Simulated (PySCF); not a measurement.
Compound: 3-chloropentane, C₅H₁₁Cl.
SMILES with atom numbers: `[CH3:1][CH2:2][CH:3]([Cl:4])[CH2:5][CH3:6]` (hydrogens: H7, H8, H9 on C1; H10, H11 on C2; H12 on C3; H13, H14 on C5; H15, H16, H17 on C6)

Method: PBE0-D3(BJ)/def2-SVP geometry optimisation, gas phase in PySCF 2.14.0; density fitting, grid level 2; the optimiser is geomeTRIC in internal coordinates, started from a GFN2-xTB structure.

Step 0: E = -17869.7110 eV
```
atom  x, y, z in Å  |  force x, y, z in eV/Å
C1     -3.1098    1.1783   -0.6697    0.434  -0.474  -0.010
C2     -1.8372    0.3410   -0.7062   -0.177   0.854  -0.025
C3     -0.5828    1.1870   -0.8912    0.014  -0.881  -0.087
Cl4    -0.6499    1.9819   -2.4999   -0.014   0.237  -0.258
C5      0.7005    0.3695   -0.7985    0.165   0.861  -0.041
C6      1.9542    1.2348   -0.8559   -0.424  -0.485   0.024
H7     -3.9774    0.5381   -0.5319   -0.416  -0.197   0.074
H8     -3.2311    1.7284   -1.5991   -0.070   0.240  -0.358
H9     -3.0736    1.8925    0.1502   -0.050   0.321   0.339
H10    -1.7373   -0.2074    0.2339    0.102  -0.227   0.275
H11    -1.8977   -0.3885   -1.5164    0.080  -0.294  -0.214
H12    -0.5656    2.0039   -0.1639    0.005   0.191   0.190
H13     0.7180   -0.3605   -1.6105   -0.090  -0.292  -0.205
H14     0.6825   -0.1792    0.1468   -0.078  -0.226   0.279
H15     1.9620    1.9507   -0.0364    0.067   0.316   0.326
H16     1.9956    1.7846   -1.7927    0.037   0.235  -0.353
H17     2.8436    0.6139   -0.7805    0.415  -0.181   0.043
```

Step 1: E = -17869.7577 eV
```
atom  x, y, z in Å  |  force x, y, z in eV/Å
C1     -3.1283    1.1594   -0.6731   -0.050   0.090  -0.001
C2     -1.8393    0.3619   -0.7067    0.041  -0.140  -0.032
C3     -0.5823    1.1920   -0.8935   -0.009   0.190  -0.008
Cl4    -0.6517    2.0478   -2.5023    0.010  -0.091   0.145
C5      0.7029    0.3901   -0.7994   -0.040  -0.139  -0.029
C6      1.9727    1.2161   -0.8601    0.046   0.088  -0.003
H7     -4.0012    0.5048   -0.5299    0.028  -0.003  -0.001
H8     -3.2681    1.7151   -1.6126    0.000  -0.012   0.019
H9     -3.1198    1.8924    0.1509   -0.011  -0.018  -0.025
H10    -1.7186   -0.1944    0.2419    0.010   0.027  -0.052
H11    -1.8751   -0.3968   -1.5091   -0.004   0.020   0.046
H12    -0.5645    2.0119   -0.1542   -0.001  -0.028  -0.042
H13     0.6968   -0.3685   -1.6025    0.006   0.017   0.044
H14     0.6641   -0.1673    0.1554   -0.014   0.027  -0.053
H15     2.0083    1.9503   -0.0379    0.010  -0.018  -0.026
H16     2.0301    1.7729   -1.8075    0.007  -0.009   0.017
H17     2.8680    0.5811   -0.7811   -0.028  -0.001   0.000
```

**Question.** Estimate the geometry and energy of step 2. (The exact step hangs on the optimiser's Hessian estimate; all steps are aligned on step 1, rigid shifts and turns removed.)

**Answer.** E = -17869.7594 eV, largest force 0.091 eV/Å
```
atom  x, y, z in Å  |  force x, y, z in eV/Å
C1     -3.1293    1.1593   -0.6763   -0.009   0.011   0.001
C2     -1.8375    0.3623   -0.7052   -0.001  -0.022   0.005
C3     -0.5823    1.1965   -0.8859   -0.004   0.067  -0.061
Cl4    -0.6505    2.0486   -2.4893    0.000  -0.011   0.027
C5      0.7009    0.3906   -0.7980    0.004  -0.021   0.004
C6      1.9734    1.2161   -0.8636    0.007   0.010   0.001
H7     -3.9984    0.5000   -0.5360   -0.001  -0.004   0.001
H8     -3.2682    1.7132   -1.6162    0.003  -0.007   0.000
H9     -3.1281    1.8923    0.1465    0.001  -0.005  -0.001
H10    -1.7166   -0.1934    0.2417   -0.009   0.004   0.003
H11    -1.8698   -0.3960   -1.5061    0.002   0.005   0.005
H12    -0.5644    2.0155   -0.1477    0.001  -0.020   0.010
H13     0.6914   -0.3677   -1.5995   -0.002   0.004   0.005
H14     0.6617   -0.1665    0.1550    0.010   0.003   0.002
H15     2.0161    1.9501   -0.0428   -0.001  -0.005  -0.001
H16     2.0306    1.7715   -1.8110   -0.002  -0.007   0.000
H17     2.8648    0.5764   -0.7873    0.001  -0.004   0.000
```

The energy changes by -0.0017 eV. The first-order estimate −F·Δx gives -0.0032 eV and the mean of the old and new forces, exact on a quadratic surface, -0.0017 eV. The step makes an angle of 73° with the force vector and moves no atom by more than 0.013 Å.

What follows is the cost of the whole optimisation. The run took 45 s wall on Arm Neoverse V1, one thread, on a shared host, and the process peaked at 0.71 GiB of memory.
